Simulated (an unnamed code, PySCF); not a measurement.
Gas-phase reaction in SMILES: N#CC(F)(F)F + 4 C (CH4) -> C#N (CHN) [formonitrile] + CC (C2H6) + 3 CF (CH3F)
Geometries: B3LYP-D3(BJ)/def2-TZVP minima from the unnamed code. Frequencies are from the unnamed code or PySCF.

Quantity: bond separation energy (enthalpy at 298 K, with B3LYP-D3(BJ) rigid-rotor harmonic-oscillator terms), in kcal/mol. Cores are frozen in the correlated levels unless marked. No spin-orbit coupling. Non-relativistic. CBS marks a two-point X^-3 extrapolation of the correlation energy; Hartree-Fock from the larger set. [CCSD(T)-MP2]/basis is that difference in the basis named.

From measured enthalpies of formation at 298 K: 30.9 kcal/mol (N#CC(F)(F)F -118.4, G2/97 table; C#N (CHN) 30.9, ATcT 1.112; C (CH4) -17.8, ATcT 1.112; CC (C2H6) -20.0, ATcT 1.112; CF (CH3F) -56.5, ATcT 1.112). It holds spin-orbit effects, which the calculations lack, and core correlation, which the frozen-core levels lack. This is an older compilation, not checked against later work.

```
level                                                     program  bond separation energy (kcal/mol)  error against measurement
-------------------------------------------------  --------------  ---------------------------------  -------------------------
revPBE/def2-TZVPD                                         unnamed                               31.4                        0.5
TPSSh-D3(BJ)/def2-TZVPD                             PySCF + dftd3                               28.8                       -2.1
CAM-B3LYP-D3(BJ)/def2-TZVPD                       unnamed + dftd3                               30.5                       -0.4
RI-MP2/cc-pVQZ                                            unnamed                               34.1                        3.2
RI-MP2/CBS(cc-pVTZ,cc-pVQZ)                               unnamed                               33.1                        2.2
CCSD(T)/6-31G                                             unnamed                               26.7                       -4.2
RI-MP2/CBS(cc-pVTZ,cc-pVQZ)+[CCSD(T)-MP2]/cc-pVTZ         unnamed                               31.5                        0.6
```
